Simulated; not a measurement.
The same path of AlCl$_{2}$H (4 atoms, charge 0, multiplicity 1) was run twice with different band settings. Lost on the way: Al1–H2, Al1–Cl3. Made: H2–Cl3.

Computed with an electronic-structure code, RKS r2SCAN-D4/6-31G*.

Relaxed end points:

```xyz
4
Properties=species:S:1:pos:R:3
Al 0.321 0.000 0.340
H 0.088 0.000 1.894
Cl 2.255 0.000 -0.459
Cl -1.297 0.000 -0.986
```

```xyz
4
Properties=species:S:1:pos:R:3
Al -1.499 0.000 0.321
H 2.120 0.000 1.768
Cl 1.857 0.000 0.508
Cl -1.111 0.000 -1.808
```

Common settings: movable images 5; climbing image yes; spring 5.0 eV/Å²; optimiser quadratic models (default); start path through a guess of the saddle point; force threshold 0.05 eV/Å; end points relaxed.

| run | iteration limit |
| --- | --- |
| 1 | 60 |
| 2 | 10 |

Task: What does each run give, and how far can it be trusted?

Result: Run 1: converged after 10 iterations, highest image 3.032 eV above the first end. Neighbouring images differ by up to 2.0 eV, so the band resolves the path poorly. A vibrational analysis at the climbing image gives one clearly imaginary mode, 861i cm⁻¹: a first-order saddle point.
Run 2: converged after 10 iterations, highest image 3.032 eV above the first end. Neighbouring images differ by up to 2.0 eV, so the band resolves the path poorly. Another band between the same ends (5 images) ends at a top of the same energy, where a vibrational analysis finds 1 clearly imaginary mode.
The orbitals stay closed-shell, which can raise the energy where a bond breaks towards radicals; this wasn't checked here.

Wall time of the runs: r2SCAN-D4/6-31G* vibrational analysis, 24 s; r2SCAN-D4/6-31G* relaxation (2 runs, 4 atoms), 15 to 49 s each; r2SCAN-D4/6-31G* path search (2 runs, 4 atoms), 2.2 min each. They ran on one thread of Arm Neoverse V2. The times give a sense of scale, and aren't a controlled comparison. The hosts were shared with other jobs. The program was a development build.
